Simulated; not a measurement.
Input (HF/aug-cc-pV(T+d)Z): A basis named .json is the Basis Set Exchange file of that set.

Input:
```yaml
crystal:
  periodic: [false, false, false]
  atoms:
    - {symbol: C, position_ang: [0.05642585, 0.73130304, -0.13077437]}
    - {symbol: C, position_ang: [1.52312736, 0.67639230, 0.04806753]}
    - {symbol: Cl, position_ang: [-0.86834479, -0.70435064, 0.04930713]}
    - {symbol: H, position_ang: [-0.46096356, 1.53945918, -0.62387398]}
    - {symbol: H, position_ang: [1.93775869, 1.68571894, 0.03825061]}
    - {symbol: H, position_ang: [1.79264150, 0.19872643, 0.99385005]}
    - {symbol: H, position_ang: [2.01510562, 0.10388438, -0.75020696]}
basis:
  gaussian:
    orbitals: aug-cc-pV_T+d_Z.json
hamiltonian:
  xc: hf
magnetization: {spin_polarized: true, initial_magnetization: 1}
```

Output:

```
WARN dft: RAYON_NUM_THREADS=4 ignored (pool sized by the plan → 4); use --threads N
Functional definition: HF
integrals: 0.13 GiB planned
1194 factors; their error is unknown
mean field: 1.16 GiB planned
mean field evaluation 1: about -14625.7598 eV, gradient 1.9e1 eV
mean field evaluation 2: about -14627.5982 eV, gradient 7.7e0 eV
mean field evaluation 4: about -14628.0146 eV, gradient 9.2e-1 eV
mean field evaluation 8: about -14628.0303 eV, gradient 8.1e-2 eV
mean field -14628.08669739 eV, -537.5722708559 hartree, gradient 1.5e-5 eV, S^2 0.767921; 0 other end points of the search recorded, 0 dependent functions left out
reference -14628.08669739 eV, -537.5722708559 hartree; 17, 16 occupied and 222, 223 virtual orbitals, 1194 factors
Total energy: -14628.08669739 eV, -537.5722708559 hartree
```
